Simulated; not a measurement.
For Si in the β-tin structure (I4₁/amd; a model of the known high-pressure phase, here relaxed at zero pressure), rVV10 (plane waves, PAW) gives:

```
Quantity                          Value
------------------------------  -------
equilibrium lattice constant a  4.815 Å
lattice parameter c             2.716 Å
```

Problem. What does r²SCAN-D4 (PAW) give for the same quantities?

Solution. 
- lattice constant a: 4.763 Å (falls by 1.1 %)
- lattice parameter c: 2.658 Å (decreases by 2.1 %)

Changes are worked out from the printed values.

Unless a cell is named, each level is at its own relaxed cell (rVV10 15.74, r²SCAN-D4 15.08 Å³/atom).

The program's density-functional and Hartree–Fock values are scalar-relativistic unless marked +SOC, with PAW data made under PBE.

A model structure was made by putting elements into a prototype or built by hand; it is no filed structure, need not be a known phase, and can be a saddle point held by its symmetry.
